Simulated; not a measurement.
Input file for the program: R-RI-MP2/aug-cc-pV(Q+d)Z on H2O (SMILES O) with ghost functions. Files ending in .json are basis or fitting sets from the Basis Set Exchange.

Input:
```yaml
crystal:
  periodic: [false, false, false]
  atoms:
    - {symbol: O, position_ang: [0.25536175, -0.53033593, 0.32901628]}
    - {symbol: H, position_ang: [-0.44668994, -0.95934262, -0.17215458]}
    - {symbol: H, position_ang: [0.69917444, 0.06262352, -0.28711103]}
basis:
  gaussian:
    orbitals: aug-cc-pV_Q+d_Z.json
    fitting: {mean_field: def2-universal-JKFIT, correlation: aug-cc-pVQZ-RIFIT.json}
    ghost_atoms:
      - {symbol: O, position_ang: [-0.62590923, 0.71555521, 2.69110436]}
      - {symbol: Si, position_ang: [-0.02969657, 0.20918506, 4.13401624]}
      - {symbol: H, position_ang: [-0.31377923, 0.27868912, 1.88040261]}
      - {symbol: H, position_ang: [-0.32937695, -1.22301300, 4.39656267]}
      - {symbol: H, position_ang: [-0.67699531, 1.03594270, 5.17545616]}
      - {symbol: H, position_ang: [1.44413348, 0.38006582, 4.22655676]}
magnetization: {spin_polarized: false}
correlation: {method: mp2, electrons: outside_noble_gas}
scf: {lower_state_search: off}
```

Program output:

```
WARN dft: RAYON_NUM_THREADS=1 ignored (pool sized by the plan → 1); use --threads N
Functional definition: HF
these checks for a lower state are left out or cut short: stability, starts, cluster_reference, orbital_swaps, neighbouring_geometries, increment
integrals: 0.80 GiB planned
390 factors; integrals over basis functions are off by at most 6.1e0 eV
mean field: 1.32 GiB planned
mean field evaluation 1: about -2067.9632 eV, gradient 3.4e1 eV
mean field evaluation 2: about -2069.1110 eV, gradient 2.3e1 eV
mean field evaluation 4: about -2069.8484 eV, gradient 3.4e-1 eV
mean field -2069.84891946 eV, -76.0655447961 hartree, gradient 1.1e-6 eV, S^2 0.000000; 0 other end points of the search recorded, 0 dependent functions left out
1 core orbitals not correlated
1010 factors; their error is unknown
reference -2069.84891946 eV, -76.0655447961 hartree; 4, 4 occupied and 520, 520 virtual orbitals, 1010 factors
second order -7.79520960 eV of doubles, -0.00000000 eV of singles
Total energy: -2077.64412906 eV, -76.3520134652 hartree
Checks for a lower state left out: stability, starts, cluster_reference, orbital_swaps, neighbouring_geometries, increment
```

The calculation finished and met its thresholds.

Cost: very roughly 10 core-seconds.
